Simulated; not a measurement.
A nudged elastic band was laid between two geometries of BFH4S (7 atoms, charge 0, multiplicity 1).

All numbers below come from an electronic-structure code, RKS PBE-D4/def2-SVP.

```json
{
 "movable images": "5",
 "climbing image": "yes",
 "spring": "5.0 eV/Å²",
 "optimiser": "quadratic models (default)",
 "start path": "through a guess of the saddle point",
 "force threshold": "0.03 eV/Å",
 "iteration limit": "60",
 "end points": "relaxed"
}
```

Image 0:

```xyz
7
Properties=species:S:1:pos:R:3
B 0.032 0.072 0.042
H 0.314 0.696 1.061
H 0.868 -0.031 -0.850
F -1.283 0.065 -0.336
S 0.373 -1.935 0.902
H -0.235 -2.689 -0.059
H -0.717 -2.014 1.719
```

Image 6:

```xyz
7
Properties=species:S:1:pos:R:3
B 0.075 -0.535 -0.881
H -0.236 -0.098 3.216
H 0.945 0.287 -1.086
F -1.176 -0.292 -1.275
S 0.514 -2.071 -0.046
H -0.742 -2.605 -0.056
H -0.029 -0.522 2.608
```

Q: What changes between the two ends?

A: Bonds broken: B1–H2, S5–H7. Bonds formed: H2–H7. BFH4S becomes BFH2S + H2.

Q: What energy profile does the band end with?

A: The forces met the threshold. The highest image is number 3 of 0 to 6, 0.59 eV above the first end and 1.04 eV above the last; the last end lies 0.45 eV below the first. A vibrational analysis at the climbing image gives one clearly imaginary mode, 697i cm⁻¹: a first-order saddle point. The orbitals stay closed-shell, which can raise the energy where a bond breaks towards radicals; this wasn't checked here.

| image | path coordinate (Å) | energy (eV) | B1–H2 (Å) | S5–H7 (Å) | H2–H7 (Å) |
| --- | --- | --- | --- | --- | --- |
| 0 | 0.00 | 0.00 | 1.23 | 1.36 | 2.97 |
| 1 | 0.97 | 0.06 | 1.22 | 1.36 | 2.73 |
| 2 | 1.94 | 0.15 | 1.23 | 1.36 | 2.13 |
| 3 | 2.91 | 0.59 | 1.33 | 1.63 | 1.12 |
| 4 | 4.01 | -0.27 | 2.32 | 2.57 | 0.77 |
| 5 | 5.12 | -0.45 | 3.31 | 3.25 | 0.77 |
| 6 | 6.22 | -0.45 | 4.13 | 3.12 | 0.77 |

Q: What is the geometry of the highest image?

A: 
```xyz
7
Properties=species:S:1:pos:R:3:forces:R:3
B -0.031 -0.231 0.061 0.00 0.00 0.00
H -0.232 0.072 1.336 0.00 0.00 0.00
H 1.011 0.317 -0.249 0.00 0.00 0.00
F -1.176 -0.075 -0.648 0.00 0.00 0.00
S 0.507 -2.221 0.282 0.00 0.00 0.00
H -0.768 -2.687 0.421 0.00 0.00 0.00
H 0.041 -1.013 1.276 0.00 0.00 0.00
```

Q: What are the harmonic wavenumbers there?

A: 697i, 253, 326, 551, 694, 859, 908, 1021, 1133, 1208, 1287, 1622, 2043, 2551, 2604 cm⁻¹.

Run time: 2.2 min on 1 thread of Arm Neoverse V1, with other jobs on the host, peak memory 0.11 GiB.
